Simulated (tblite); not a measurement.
# C5H6 (1,2,4-pentatriene): GFN2-xTB

Aim: the energy change on altering one bond length of C5H6 (1,2,4-pentatriene) at GFN2-xTB, from 2 runs. 

The calculation is run with tblite 0.8.0.

5 further runs of the same task are left out: 5 set aside as unsound or not needed.

### 1 The structure to begin with

The species is C5H6 (11 atoms), meant as a singlet with charge 0. As SMILES, `C=C=CC=C`. The shape comes from a force field and isn't a relaxed structure. This is one conformer, not always the lowest.

Bond lengths: C1–C2 1.251 Å, C2–C3 1.290 Å, C3–C4 1.535 Å, C4–C5 1.345 Å, C1–H6 1.132 Å, C1–H7 1.100 Å, C3–H8 1.019 Å, C4–H9 1.036 Å, C5–H10 1.095 Å, C5–H11 1.093 Å. Some angles: C1–C2–C3 179.0°, C2–C3–C4 118.2°, C3–C4–C5 118.0°, C2–C1–H6 122.5°, C2–C1–H7 123.5°, C2–C3–H8 122.4°, C4–C3–H8 119.4°, C3–C4–H9 117.8°, C5–C4–H9 124.1°, C4–C5–H10 117.2°.

### 2 Energy and one-electron properties at GFN2-xTB

File script.py:

```python
# GFN2-xTB single point with population analysis
import json
import numpy as np
from tblite.interface import Calculator

symbols = ["C", "C", "C", "C", "C", "H", "H", "H", "H", "H", "H"]
numbers = np.array([6, 6, 6, 6, 6, 1, 1, 1, 1, 1, 1])
positions = np.array([  # bohr
    [-1.368162, 4.168925, -1.666360],
    [-1.261959, 1.937725, -0.892518],
    [-1.116450, -0.368686, -0.118675],
    [1.474931, -1.378555, 0.706191],
    [1.616661, -3.784177, 1.511781],
    [-1.864593, 5.807128, -0.383425],
    [-1.167851, 4.701828, -3.666069],
    [-2.651097, -1.529544, -0.042141],
    [2.984067, -0.130013, 0.709025],
    [3.459333, -4.454084, 2.175831],
    [0.018897, -5.078450, 1.705289],
])

tb = Calculator("GFN2-xTB", numbers, positions, charge=0, uhf=0)
tb.set("verbosity", 0)
tb.add("bond-orders")
tb.add("molecular-multipoles")
res = tb.singlepoint()

thr = 0.1
print(f"Total energy: {res.get('energy') * 2625.4996:.8f} kJ/mol")
eps = np.atleast_2d(res.get("orbital-energies")) * 27.211386
occ = np.atleast_2d(res.get("orbital-occupations"))
filled = occ.sum(axis=0) if eps.shape[0] == 1 else occ[0]
homo = np.nonzero(filled > 0.5)[0].max()
print("  MO   occupation   energy/eV")
for i in range(max(0, homo - 4), min(eps.shape[1], homo + 5)):
    print(f"{i + 1:4d} {filled[i]:10.4f} {eps[0, i]:12.4f}")
mu = res.get("dipole") * 2.541746
print(f"Dipole moment: {np.linalg.norm(mu):.4f} D, components " + " ".join(f"{c:.4f}" for c in mu))
q = res.get("charges")
print("atom     charge    atomic energy/Eh")
for i, (s, e) in enumerate(zip(symbols, res.get("energies"))):
    print(f"{s:<2}{i + 1:<3} {q[i]:9.4f} {e:14.6f}")
bo = res.get("bond-orders")
bo = bo[..., 0] if bo.ndim == 3 else bo
print("Bond orders above {}:".format(thr))
for i in range(len(symbols)):
    for k in range(i):
        if bo[i, k] > thr:
            print(f"  {symbols[k]}{k + 1}-{symbols[i]}{i + 1}  {bo[i, k]:.3f}")
print("traceless quadrupole (xx xy yy xz yz zz, e bohr^2):", np.round(res.get("quadrupole"), 4))
out = {k: np.asarray(res.get(k)).tolist() for k in ("energy", "gradient", "charges", "dipole", "orbital-energies", "orbital-occupations", "bond-orders", "energies", "quadrupole")}
out.update(symbols=symbols, positions=(positions * 0.529177210903).tolist())
json.dump(out, open("results.json", "w"))
```

Started as:

```
$ python script.py
```

Log:

```text
Total energy: -35813.52513954 kJ/mol
  MO   occupation   energy/eV
   9     2.0000     -12.3514
  10     2.0000     -11.9972
  11     2.0000     -11.7351
  12     2.0000     -10.8934
  13     2.0000     -10.2004
  14     0.0000      -6.2852
  15     0.0000      -4.8685
  16     0.0000      -4.0599
  17     0.0000       2.3407
Dipole moment: 0.3928 D, components -0.1838 0.3341 -0.0944
atom     charge    atomic energy/Eh
C 1     -0.0936      -2.152259
C 2     -0.0028      -2.101278
C 3     -0.0579      -2.152764
C 4     -0.0291      -2.141269
C 5     -0.0883      -2.139603
H 6      0.0463      -0.488061
H 7      0.0525      -0.487739
H 8      0.0609      -0.487177
H 9      0.0452      -0.495000
H 10     0.0275      -0.498864
H 11     0.0393      -0.496636
Bond orders above 0.1:
  C1-C2  2.010
  C2-C3  1.857
  C3-C4  1.038
  C4-C5  1.919
  C1-H6  0.931
  C1-H7  0.935
  C3-H8  0.948
  C4-H9  0.973
  C5-H10  0.976
  C5-H11  0.977
traceless quadrupole (xx xy yy xz yz zz, e bohr^2): [-0.3018  0.8091  1.6659  0.7987 -3.7273 -1.3641]
```

Run time: 0.1 s. Hardware: 1 thread of Intel Xeon 6975P-C (Granite Rapids), shared host.

Atomic charges (e):

```tsv
atom	Mulliken
C1	-0.094
C2	-0.003
C3	-0.058
C4	-0.029
C5	-0.088
H6	+0.046
H7	+0.052
H8	+0.061
H9	+0.045
H10	+0.028
H11	+0.039
```

### 3 The distorted shape: energy and gradient at GFN2-xTB

File xtb_job.py:

```python
import json
import numpy as np
from ase import Atoms
from tblite.ase import TBLite
from ase.units import Debye

molecule = Atoms(
    symbols=["C", "C", "C", "C", "C", "H", "H", "H", "H", "H", "H"],
    positions=[
        [-0.724000, 2.206100, -0.881800],
        [-0.667800, 1.025400, -0.472300],
        [-0.590800, -0.195100, -0.062800],
        [0.780500, -0.729500, 0.373700],
        [0.855500, -2.002500, 0.800000],
        [-0.986700, 3.073000, -0.202900],
        [-0.618000, 2.488100, -1.940000],
        [-1.402900, -0.809400, -0.022300],
        [1.579100, -0.068800, 0.375200],
        [1.830600, -2.357000, 1.151400],
        [0.094253, -2.619151, 0.892196],
    ],
)
start = molecule.get_positions()

molecule.calc = TBLite(method="GFN2-xTB", charge=0)
print(f"E: {molecule.get_potential_energy():.6f} eV")
print(f"Dipole: {np.linalg.norm(molecule.get_dipole_moment()) / Debye:.4f} D")
for a, q in zip(molecule, molecule.get_charges()):
    print(f"{a.symbol}{a.index + 1} {q:+.4f}")
print("Forces (eV/angstrom):")
for a, F in zip(molecule, molecule.get_forces()):
    print(f"{a.symbol:<2} {F[0]:11.6f} {F[1]:11.6f} {F[2]:11.6f}")
json.dump(dict(energy=molecule.get_potential_energy(), forces=molecule.get_forces().tolist(), dipole=molecule.get_dipole_moment().tolist(), charges=molecule.get_charges().tolist(),
               symbols=molecule.get_chemical_symbols(), start=start.tolist(), final=molecule.positions.tolist()), open("results.json", "w"))
```

Started as:

```
$ python xtb_job.py
```

Log:

```text
------------------------------------------------------------
  cycle        total energy    energy error   density error
------------------------------------------------------------
      1     -13.62722687732  -1.3965028E+01   1.8438498E-01
      2     -13.63160605307  -4.3791757E-03   1.0858947E-01
      3     -13.60972140741   2.1884646E-02   5.5271698E-02
      4     -13.63455110200  -2.4829695E-02   7.9359557E-03
      5     -13.63475966928  -2.0856727E-04   3.8181288E-03
      6     -13.63487392914  -1.1425986E-04   9.2399024E-04
      7     -13.63487391829   1.0851648E-08   2.8624557E-04
      8     -13.63487440336  -4.8507609E-07   7.1599286E-05
      9     -13.63487444789  -4.4524173E-08   1.4590478E-05
------------------------------------------------------------

 total:                                   0.002 sec
E: -371.023832 eV
Dipole: 0.3933 D
C1 -0.0936
C2 -0.0025
C3 -0.0583
C4 -0.0294
C5 -0.0980
H6 +0.0463
H7 +0.0525
H8 +0.0605
H9 +0.0429
H10 +0.0242
H11 +0.0553
Forces (eV/angstrom):
C    -0.626506    4.174474   -0.819610
C    -0.130064   -1.879518    0.576452
C     3.969186    0.207435    0.660306
C    -3.519414   -1.675977    0.014511
C     4.080704    3.496418   -0.201923
H     0.430594   -1.017053   -0.780283
H     0.023004   -0.154665    0.586914
H    -1.700705   -1.528523    0.141899
H     1.106528    0.905669   -0.169215
H    -0.400488   -0.017643   -0.177011
H    -3.232839   -2.510616    0.167960
```

It took 0.12 s on 1 thread of Intel Xeon 6975P-C (Granite Rapids), shared host.

### 4 Results

Level: GFN2-xTB.

| quantity | value |
| --- | --- |
| first shape: total energy | -13.64065 Eh |
| first shape: dipole moment | 0.39 D |
| first shape: HOMO energy | -10.20 eV |
| first shape: LUMO energy | -6.29 eV |
| first shape: HOMO–LUMO gap | 3.92 eV |
| first shape: largest force on an atom | 4.304 eV/Å |
| distorted shape: total energy | -13.63487 Eh |
| distorted shape: dipole moment | 0.39 D |
| distorted shape: largest force on an atom | 5.378 eV/Å |
| energy change with the C5–H11 bond shortened from 1.093 to 0.984 Å | 0.157 eV |

What this shows: With the C5–H11 bond shortened from 1.093 to 0.984 Å the energy rises by 0.16 eV (15.2 kJ/mol). The first shape isn't relaxed at this level, so the change isn't measured from a minimum. The largest force (first shape) is 4.30 eV/Å: the shape isn't a stationary point for this species at this level. Mulliken charges (first shape) run from -0.09 on C1 to +0.06 on H8.
